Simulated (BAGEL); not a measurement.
# SiH2Cl2 (SiCl2H2) at HF/6-31G(d) (density fitting with qzvpp-jkfit, spherical functions)

Aim: the vertical electron affinity of SiH2Cl2 (SiCl2H2) at HF/6-31G* (density fitting with qzvpp-jkfit, spherical functions), from 2 runs. 

Program for the calculation: BAGEL 1.2.2.

### 1 The structure to begin with

The species is SiH2Cl2 (5 atoms), meant as a singlet with charge 0. SMILES: `[H][Si]([H])(Cl)Cl`. The shape is that of a GFN2-xTB optimisation.

Bond lengths: Si1–Cl2 2.009 Å, Si1–Cl3 2.010 Å, Si1–H4 1.455 Å, Si1–H5 1.455 Å. Angles: Cl2–Si1–Cl3 109.6°, Cl2–Si1–H4 108.7°, Cl2–Si1–H5 108.7°, Cl3–Si1–H4 108.7°, Cl3–Si1–H5 108.7°, H4–Si1–H5 112.4°.

### 2 The energy at HF/6-31G(d) (density fitting with qzvpp-jkfit, spherical functions)

Input file job.json:

```json
{ "bagel" : [

{
  "title" : "molecule",
  "basis" : "6-31gs.json",
  "df_basis" : "qzvpp-jkfit",
  "angstrom" : true,
  "geometry" : [
    { "atom" : "Si", "xyz" : [      -0.114410,       0.000100,      -0.080100 ] },
    { "atom" : "Cl", "xyz" : [      -0.106910,      -0.020950,       1.929170 ] },
    { "atom" : "Cl", "xyz" : [       1.776060,       0.014740,      -0.761640 ] },
    { "atom" : "H", "xyz" : [      -0.781060,       1.211900,      -0.531030 ] },
    { "atom" : "H", "xyz" : [      -0.773670,      -1.205780,      -0.556400 ] }
  ]
},

{ "title" : "hf" },

{ "title" : "print", "file" : "orbitals.molden", "orbitals" : true }

]}
```

The basis set 6-31G* is read from a file made from the Basis Set Exchange's data (not shown).

Launch:

```sh
$ BAGEL_NUM_THREADS=1 BAGEL job.json > job.out
```

Log:

```text
* using 1 threads per process

  ===============================================================
  ===============================================================

  *** Geometry ***

  { "atom" : "Si", "xyz" : [     -0.216204,      0.000189,     -0.151367 ] },
  { "atom" : "Cl", "xyz" : [     -0.202031,     -0.039590,      3.645603 ] },
  { "atom" : "Cl", "xyz" : [      3.356267,      0.027855,     -1.439291 ] },
  { "atom" : "H", "xyz" : [     -1.475989,      2.290159,     -1.003501 ] },
  { "atom" : "H", "xyz" : [     -1.462024,     -2.278594,     -1.051444 ] },

  Number of auxiliary basis functions:      420

  Since a DF basis is specified, we compute 2- and 3-index integrals:
    o Being stored without compression. Storage requirement is 0.011 GB

  Number of basis functions:       58
  Number of electrons      :       50

    * METHOD: MOLECULE                             0.13

  *** RHF ***

  === Nuclear Repulsion ===
   195.0165139934

      * DIIS with orbital gradients will be used.

  === RHF iteration (6-31gs.json) ===
      0      -1209.07173991          0.01107252           0.03
      1      -1209.12633897          0.00456208           0.03
      2      -1209.13479988          0.00092668           0.03
      3      -1209.13527738          0.00011436           0.03
      4      -1209.13528700          0.00003455           0.03
      5      -1209.13528793          0.00000791           0.03
      6      -1209.13528798          0.00000153           0.03
      7      -1209.13528798          0.00000026           0.03
      8      -1209.13528798          0.00000005           0.03
      9      -1209.13528798          0.00000002           0.03
     10      -1209.13528798          0.00000000           0.03
    * SCF iteration converged.

    * Permanent dipole moment:
           (    0.562760,    -0.001140,     0.393561) a.u.

    * METHOD: HF                                   0.40

    * METHOD: PRINT                                0.01

  ===============================================================
```

It took 0.68 s on 1 thread of Arm Neoverse V2, shared host.

### 3 The doublet anion, same level

Input file input.json:

```json
{ "bagel": [

{
  "title": "molecule",
  "basis": "6-31gs.json",
  "df_basis": "qzvpp-jkfit",
  "angstrom": true,
  "geometry": [
    { "atom": "Si", "xyz": [      -0.114410,       0.000100,      -0.080100 ] },
    { "atom": "Cl", "xyz": [      -0.106910,      -0.020950,       1.929170 ] },
    { "atom": "Cl", "xyz": [       1.776060,       0.014740,      -0.761640 ] },
    { "atom": "H", "xyz": [      -0.781060,       1.211900,      -0.531030 ] },
    { "atom": "H", "xyz": [      -0.773670,      -1.205780,      -0.556400 ] }
  ]
},

{ "title": "uhf", "charge": -1, "nopen": 1 },

{ "title": "print", "file": "orbitals.molden", "orbitals": true }

]}
```

The basis set 6-31G* is read from a file made from the Basis Set Exchange's data (not shown).

Launch:

```sh
$ BAGEL_NUM_THREADS=1 BAGEL input.json > input.out
```

Log:

```text
* using 1 threads per process

  ===============================================================
  ===============================================================

  *** Geometry ***

  { "atom" : "Si", "xyz" : [     -0.216204,      0.000189,     -0.151367 ] },
  { "atom" : "Cl", "xyz" : [     -0.202031,     -0.039590,      3.645603 ] },
  { "atom" : "Cl", "xyz" : [      3.356267,      0.027855,     -1.439291 ] },
  { "atom" : "H", "xyz" : [     -1.475989,      2.290159,     -1.003501 ] },
  { "atom" : "H", "xyz" : [     -1.462024,     -2.278594,     -1.051444 ] },

  Number of auxiliary basis functions:      420

  Since a DF basis is specified, we compute 2- and 3-index integrals:
    o Being stored without compression. Storage requirement is 0.011 GB

  Number of basis functions:       58
  Number of electrons      :       50

    * METHOD: MOLECULE                             0.13

  *** Open-shell HF ***

  === Nuclear Repulsion ===
   195.0165139934

      * DIIS with orbital gradients will be used.

  === UHF iteration (6-31gs.json) ===
      0      -1208.95139548          0.01694121           0.06
      1      -1209.00570542          0.00639982           0.06
      2      -1209.01367989          0.00217016           0.06
      3      -1209.01543712          0.00073542           0.06
      4      -1209.01645585          0.00038381           0.06
      5      -1209.01678688          0.00024730           0.06
      6      -1209.01714046          0.00006348           0.06
      7      -1209.01715183          0.00002418           0.06
      8      -1209.01715341          0.00000884           0.06
      9      -1209.01715370          0.00000321           0.06
     10      -1209.01715377          0.00000223           0.06
     11      -1209.01715380          0.00000221           0.06
     12      -1209.01715380          0.00000224           0.06
     13      -1209.01715377          0.00000213           0.06
     14      -1209.01715366          0.00000168           0.06
     15      -1209.01715352          0.00000046           0.06
     16      -1209.01715352          0.00000014           0.06
     17      -1209.01715352          0.00000007           0.06
     18      -1209.01715352          0.00000004           0.06
     19      -1209.01715352          0.00000002           0.06
     20      -1209.01715352          0.00000001           0.06
     21      -1209.01715352          0.00000001           0.06
    * SCF iteration converged.

    * S^2 (UHF) is 0.7574

    * Permanent dipole moment:
           (   -0.289401,    -0.000563,    -0.203166) a.u.

    * METHOD: UHF                                  1.43

    * METHOD: PRINT                                0.01

  ===============================================================
```

Run time: 1.7 s. Hardware: 1 thread of Arm Neoverse V2, shared host.

### 4 What came out

At HF/6-31G* (density fitting with qzvpp-jkfit, spherical functions):

```
                                         quantity           value
                    singlet SiH2Cl2: total energy  -1209.13529 Eh
                   singlet SiH2Cl2: dipole moment          1.75 D
                     singlet SiH2Cl2: HOMO energy       -12.46 eV
                     singlet SiH2Cl2: LUMO energy         3.38 eV
                   singlet SiH2Cl2: HOMO–LUMO gap        15.84 eV
                      doublet anion: total energy  -1209.01715 Eh
                              doublet anion: ⟨S²⟩           0.757
vertical electron affinity (to the doublet anion)       -3.215 eV
```

**Reading.** The anion lies 3.21 eV (310 kJ/mol) above the neutral: the electron isn't bound at this level, and such a value depends on the basis. Without diffuse functions anions come out too high. Hartree–Fock misses the correlation that binds many anions.
